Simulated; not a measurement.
Two spin states of CH, each at its own minimum; 2S+1 = 2, 4 were tried, and the measured ground state has 2.

Each state is the lowest solution found for its spin in def2 and cc sets.

Frozen-core correlation.

Codes used: the program with Gaussian orbitals.

### Question
What energy of the multiplicity-4 state above the multiplicity-2 state does wB97X-V/def2-TZVPP give?

### Answer
21.6 kcal/mol

### Question
Give the energy of the multiplicity-4 state above the multiplicity-2 state at the level CCSD/def2-TZVPP.

### Answer
14.7 kcal/mol

### Question
What is the computed energy of the multiplicity-4 state above the multiplicity-2 state (CCSD(T)/def2-TZVPP)?

### Answer
15.5 kcal/mol

Doubts at one or more of the structures used: a spin-contaminated determinant (CCSD/def2-TZVPP, CCSD(T)/def2-TZVPP); T1 above 0.05 (CCSD/def2-TZVPP, CCSD(T)/def2-TZVPP).
